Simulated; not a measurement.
Reaction: CH2F2 (SMILES FCF) → CH2F (SMILES [CH2]F, doublet) + F (doublet) (the C-F bond breaks)
Each species at its own B3LYP-D3(BJ)/def2-TZVP minimum.

Total energies in hartree. UHF or UKS for unpaired electrons; spin-orbit terms are left out. Correlated methods leave the cores frozen. No relativity.

| species | HF/cc-pVTZ | CCSD(T)/cc-pVTZ | HF/cc-pVQZ | CCSD(T)/cc-pVQZ | CCSDT(Q)/cc-pVTZ |
|---|---|---|---|---|---|
| 1: CH2F2 (SMILES FCF) | -237.99426 | -238.69921 | -238.01390 | -238.77622 | -238.70020 |
| 2: CH2F (SMILES [CH2]F, doublet) | -138.46090 | -138.88721 | -138.47244 | -138.93090 | -138.88810 |
| 3: F (doublet) | -99.40552 | -99.62036 | -99.41377 | -99.65026 | -99.62061 |

Question: Work out the bond dissociation energy (enthalpy at 298 K, B3LYP-D3(BJ) rigid-rotor harmonic-oscillator terms) in kJ/mol: take Hartree-Fock from cc-pVQZ, extrapolate the CCSD(T) correlation energy as X^-3 (X = 3, 4), and add CCSDT(Q) - CCSD(T) in cc-pVTZ. The further terms named in the bracket sum to -0.00582 hartree. 1 hartree = 2625.5 kJ/mol.

Answer: 
Species 1: correlation (64·(-0.76232) - 27·(-0.70495))/37 = -0.80418; step -0.00099; E1 = -238.01390 + (-0.80418) + (-0.00099) = -238.81907
Species 2: correlation (64·(-0.45846) - 27·(-0.42631))/37 = -0.48192; step -0.00089; E2 = -138.47244 + (-0.48192) + (-0.00089) = -138.95525
Species 3: correlation (64·(-0.23649) - 27·(-0.21484))/37 = -0.25229; step -0.00025; E3 = -99.41377 + (-0.25229) + (-0.00025) = -99.66631
-1·E1 +1·E2 +1·E3 -0.00582 = 0.19169 hartree = 503.3 kJ/mol.
